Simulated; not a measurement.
Input file:

```yaml
crystal:
  periodic: [false, false, false]
  atoms:
    - {symbol: B, position_ang: [0.000000, -0.296477, 1.969183]}
    - {symbol: Ga, position_ang: [0.000000, 0.082060, 0.092920]}
    - {symbol: F, position_ang: [0.000000, -0.142821, -1.623169]}
    - {symbol: H, position_ang: [0.000000, 0.195537, 3.045915]}
basis:
  gaussian: {orbitals: cc-pVDZ}
total_charge: 1
magnetization: {spin_polarized: false, initial_magnetization: 3}
correlation: {active_space: {ras: {orbitals: [5, 3, 36], electrons: 13, max_holes: 2, max_particles: 2}, fixed_orbitals: true}}
accuracy: high
```

```sh
$ dft run in.yaml --threads 1 --pin off --events-out ev --progress --plain --max-ram 2393MiB
```

Output:

```
1213 factors; integrals over basis functions are off by at most 4.4e-9 eV
mean field evaluation 1: about -55705.1717 eV, gradient 6.0e1 eV
mean field evaluation 2: about -55705.2410 eV, gradient 6.0e1 eV
mean field evaluation 4: about -55711.6126 eV, gradient 2.2e1 eV
mean field evaluation 8: about -55713.5940 eV, gradient 1.9e0 eV
mean field evaluation 16: about -55713.7120 eV, gradient 1.6e-2 eV
mean field evaluation 32: about -55711.3547 eV, gradient 2.6e-3 eV
mean field evaluation 64: about -55711.4195 eV, gradient 1.3e-6 eV
mean field evaluation 96: about -55711.3601 eV, gradient 3.3e-1 eV
mean field evaluation 128: about -55709.0954 eV, gradient 1.7e1 eV
mean field evaluation 160: about -55711.2941 eV, gradient 8.6e0 eV
mean field evaluation 192: about -55713.6977 eV, gradient 4.0e-1 eV
mean field -55713.71202267 eV, -2047.4411527227 hartree, gradient 4.6e-8 eV, S^2 3.750000; 8 other end points of the search recorded, 0 dependent functions left out
reference -55713.71202267 eV, -2047.4411527227 hartree; 24, 21 occupied and 36, 39 virtual orbitals, 1213 factors
state -55720.11881558 eV, -2047.6765980196 hartree
Total energy: -55720.11881558 eV, -2047.6765980196 hartree
```

Natural occupations: 1.9983 1.9796 1.9793 1.9690 1.9546 1.0028 0.9857 0.9853 0.0263 0.0191 0.0185 0.0137 0.0109 0.0103 0.0058 0.0046 0.0045 0.0038 0.0031 0.0030 0.0027 0.0024 0.0024 0.0023.

Ran on 1 thread of Arm Neoverse V2, shared host: 26 s wall, 0.26 GiB peak host memory.
